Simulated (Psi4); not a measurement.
# CH4S2 (methyl hydrodisulfide): B3LYP/6-31G(d) (Cartesian functions)

What is the vertical ionisation energy of CH4S2 (methyl hydrodisulfide) at B3LYP/6-31G* (Cartesian functions)? 

The calculation is run with Psi4 1.11.

2 further runs of the same task are left out: 2 set aside as unsound or not needed.

**1. The molecule**

CH4S2 has 7 atoms, charge 0, and is taken as a singlet. SMILES: `CSS`. The coordinates come from a PBE0-D4/def2-TZVP relaxation. This is one conformer, not always the lowest.

Bond lengths: C1–S2 1.802 Å, S2–S3 2.037 Å, C1–H4 1.090 Å, C1–H5 1.089 Å, C1–H6 1.093 Å, S3–H7 1.349 Å. Angles: C1–S2–S3 103.0°, S2–C1–H4 111.1°, S2–C1–H5 110.8°, S2–C1–H6 106.0°, S2–S3–H7 99.3°, H4–C1–H5 110.4°, H4–C1–H6 109.2°, H5–C1–H6 109.3°.

**2. Energy and forces at B3LYP/6-31G(d) (Cartesian functions)**

Input file ch4s2.py:

```python
import psi4

psi4.set_memory('1600 MB')
psi4.set_num_threads(1)
psi4.core.set_output_file('output.dat', False)

mol = psi4.geometry("""
C     -0.757700     0.531000    -0.254500
S      0.410700     0.313400     1.100600
S      1.938900    -0.712100     0.227800
H     -1.170500    -0.425600    -0.574100
H     -0.285300     1.039300    -1.094100
H     -1.562500     1.156200     0.139800
H      1.487600    -1.970200     0.408600
symmetry c1
no_reorient
no_com
""")

options = {'basis': '6-31G*', 'reference': 'rks', 'puream': False, 'e_convergence': 1e-09, 'd_convergence': 1e-08, 'scf_type': 'pk', 'dft_radial_points': 99, 'dft_spherical_points': 590}
psi4.set_options(options)

E = psi4.gradient("b3lyp")
print('gradient / Eh bohr^-1')
print(E.np.round(6))
```

Started as:

```console
python ch4s2.py
```

output.dat, cut to the lines that bear on the results:

```text
[...]
  Running in c1 symmetry.
[...]
  Nuclear repulsion =  150.145612430684537
[...]
  Multiplicity = 1
[...]
  Nalpha       = 21
  Nbeta        = 21
[...]
    Number of basis functions: 61
[...]
   @RKS iter   1:  -836.73916582990967   -1.21136e-01   8.64986e-03 ADIIS/DIIS
[...]
   @RKS iter  11:  -836.88860632322599   -2.95586e-12   5.59698e-09 DIIS
[...]
    Orbital Energies [Eh]
    ---------------------
    Doubly Occupied:
       1A    -88.897875     2A    -88.897663     3A    -10.217329
       4A     -7.962547     5A     -7.960137     6A     -5.927630
       7A     -5.926052     8A     -5.923632     9A     -5.921154
      10A     -5.916398    11A     -5.913759    12A     -0.827242
      13A     -0.733172    14A     -0.617871    15A     -0.460115
      16A     -0.441849    17A     -0.423054    18A     -0.384524
      19A     -0.337687    20A     -0.260109    21A     -0.244338
[...]
  @RKS Final Energy:  -836.88860632322599
   => Energetics <=
    Nuclear Repulsion Energy =            150.1456124306845368
    One-Electron Energy =               -1452.2158509447453980
    Two-Electron Energy =                 512.1834468821599557
    DFT Exchange-Correlation Energy =     -47.0018146913251726
    Empirical Dispersion Energy =           0.0000000000000000
    VV10 Nonlocal Energy =                  0.0000000000000000
    Total Energy =                       -836.8886063232259858
[...]
 Multipole Moments:
 ------------------------------------------------------------------------------------
     Multipole            Electronic (a.u.)      Nuclear  (a.u.)        Total (a.u.)
 ------------------------------------------------------------------------------------
 L = 1.  Multiply by 2.5417464519 to convert [e a0] to [Debye]
 Dipole X            :        -60.1692621           59.5579314           -0.6113307
 Dipole Y            :          6.1507452           -6.4127856           -0.2620404
 Dipole Z            :        -35.5792151           35.1632679           -0.4159472
 Magnitude           :                                                    0.7844760
[...]
  -Total Gradient:
     Atom            X                  Y                   Z
    ------   -----------------  -----------------  -----------------
       1        0.005528474696    -0.001233728471     0.005549140347
       2        0.005023735813    -0.008737504590    -0.016736275513
       3       -0.014049221191     0.005817995268     0.006980016722
       4        0.001588338300     0.001342711141     0.001634548942
       5        0.000087692290    -0.000883175595     0.002298247338
       6        0.001741720993    -0.000979466133     0.000035821663
       7        0.000076494657     0.004675193748     0.000239285709
[...]
```

On the terminal:

```text
gradient / Eh bohr^-1
[[ 5.5280e-03 -1.2340e-03  5.5490e-03]
 [ 5.0240e-03 -8.7380e-03 -1.6736e-02]
 [-1.4049e-02  5.8180e-03  6.9800e-03]
 [ 1.5880e-03  1.3430e-03  1.6350e-03]
 [ 8.8000e-05 -8.8300e-04  2.2980e-03]
 [ 1.7420e-03 -9.7900e-04  3.6000e-05]
 [ 7.6000e-05  4.6750e-03  2.3900e-04]]
```

It took 17 s on 1 thread of Intel Xeon Platinum 8259CL at 2.50GHz (Skylake/Cascade Lake), shared host; peak memory 0.83 GiB.

**3. The doublet cation**

Input file ch4s2.xyz:

```xyz
7
CH4S2
C     -0.757700     0.531000    -0.254500
S      0.410700     0.313400     1.100600
S      1.938900    -0.712100     0.227800
H     -1.170500    -0.425600    -0.574100
H     -0.285300     1.039300    -1.094100
H     -1.562500     1.156200     0.139800
H      1.487600    -1.970200     0.408600
```

Input file ch4s2_ase.py:

```python
import numpy as np
from ase.calculators.psi4 import Psi4
from ase.io import read

mol = read('ch4s2.xyz')
calc = Psi4(atoms=mol, method='b3lyp', basis='6-31G*', memory='1600MB', num_threads=1, charge=1, multiplicity=2, label='calc', reference='uks')
calc.psi4.set_options({'puream': False, 'e_convergence': 1e-09, 'd_convergence': 1e-08, 'scf_type': 'pk', 'dft_radial_points': 99, 'dft_spherical_points': 590, 'maxiter': 100})
mol.calc = calc

forces = mol.get_forces()
print(f'energy: {mol.get_potential_energy():.6f} eV')
print('forces / eV A^-1')
print(np.round(forces, 5))
```

Started as:

```console
python ch4s2_ase.py
```

calc.dat, cut to the lines that bear on the results:

```text
[...]
  Running in c1 symmetry.
[...]
  Nuclear repulsion =  150.145612430684537
[...]
  Multiplicity = 2
[...]
  Nalpha       = 21
  Nbeta        = 20
[...]
    Number of basis functions: 61
[...]
   @UKS iter   1:  -836.41894721736719    1.99083e-01   8.28527e-03 ADIIS/DIIS
[...]
   @UKS iter  17:  -836.54943312681678   -3.29692e-12   7.61525e-09 DIIS
[...]
   @S^2 Observed:                7.535506759E-01
[...]
  @UKS Final Energy:  -836.54943312681678
   => Energetics <=
    Nuclear Repulsion Energy =            150.1456124306845368
    One-Electron Energy =               -1441.2343383982256455
    Two-Electron Energy =                 501.2765581031962370
    DFT Exchange-Correlation Energy =     -46.7372652624719507
    Empirical Dispersion Energy =           0.0000000000000000
    VV10 Nonlocal Energy =                  0.0000000000000000
    Total Energy =                       -836.5494331268166661
[...]
 Multipole Moments:
 ------------------------------------------------------------------------------------
     Multipole            Electronic (a.u.)      Nuclear  (a.u.)        Total (a.u.)
 ------------------------------------------------------------------------------------
 L = 1.  Multiply by 2.5417464519 to convert [e a0] to [Debye]
 Dipole X            :          3.4844505           -4.4391719           -0.9547214
 Dipole Y            :         -0.3547362            0.1144317           -0.2403045
 Dipole Z            :          2.5219646           -2.8352872           -0.3133226
 Magnitude           :                                                    1.0331555
[...]
  -Total Gradient:
     Atom            X                  Y                   Z
    ------   -----------------  -----------------  -----------------
       1        0.015393948750     0.000674674646    -0.010067332309
       2        0.001618482718    -0.012067428435     0.004834514554
       3       -0.021595661863     0.002766868471    -0.006757415660
       4        0.000703010231     0.004886841772     0.003475662259
       5       -0.006777525878    -0.000367471978     0.002091683462
       6        0.002017704940    -0.000536991742    -0.000774396004
       7        0.008637205224     0.004645530826     0.007197967967
[...]
```

Standard output:

```text
energy: -22763.669553 eV
forces / eV A^-1
[[-0.79159 -0.03469  0.51768]
 [-0.08323  0.62053 -0.2486 ]
 [ 1.11049 -0.14228  0.34748]
 [-0.03615 -0.25129 -0.17873]
 [ 0.34851  0.0189  -0.10756]
 [-0.10375  0.02761  0.03982]
 [-0.44414 -0.23888 -0.37013]]
```

Run time: 34 s. Hardware: 1 thread of Intel Xeon Platinum 8259CL at 2.50GHz (Skylake/Cascade Lake), shared host; peak memory 0.84 GiB.

**4. Outcome**

Level: B3LYP/6-31G* (Cartesian functions).

```
                                          quantity          value
                       singlet CH4S2: total energy  -836.88861 Eh
                      singlet CH4S2: dipole moment         1.99 D
                        singlet CH4S2: HOMO energy       -6.65 eV
                        singlet CH4S2: LUMO energy       -0.66 eV
                      singlet CH4S2: HOMO–LUMO gap        5.99 eV
           singlet CH4S2: largest force on an atom     1.005 eV/Å
                      doublet cation: total energy  -836.54943 Eh
doublet cation: HOMO energy (highest over α and β)      -13.35 eV
 doublet cation: LUMO energy (lowest over α and β)      -11.77 eV
                              doublet cation: ⟨S²⟩          0.754
          doublet cation: largest force on an atom     1.172 eV/Å
vertical ionisation energy (to the doublet cation)       9.229 eV
```

What this shows: The vertical ionisation energy comes to 9.23 eV (890 kJ/mol). The largest force (singlet CH4S2) is 1.00 eV/Å: the shape isn't a stationary point for this species at this level. The negative HOMO energy of the first species, 6.65 eV, lies 2.58 eV below that difference.
